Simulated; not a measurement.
We consider spinel ZnGa₂O₄, described by LDA (PAW).

Numerical settings: plane-wave cutoff 520 eV, 8×8×8 k mesh, Fermi–Dirac smearing 0.01 eV, scalar-relativistic PAW data made under PBE.

Response to compression and expansion:

Shape and atoms are relaxed at each volume.

| V (Å³/atom) | P (GPa) | direct gap at Γ (eV) | smallest gap on the k mesh (eV) |
|---|---|---|---|
| 9.615 | 9.17 | 3.277 | 3.061 |
| 9.815 | 4.33 | 3.121 | 2.910 |
| 10.015 | 0.00 | 2.971 | 2.764 |
| 10.216 | -3.88 | 2.826 | 2.623 |
| 10.416 | -7.36 | 2.686 | 2.486 |

The fundamental gap (2.76 eV at the equilibrium volume, with added k points) lies elsewhere than Γ–Γ.

Spin–orbit coupling is not included.

The program is a first-principles code.
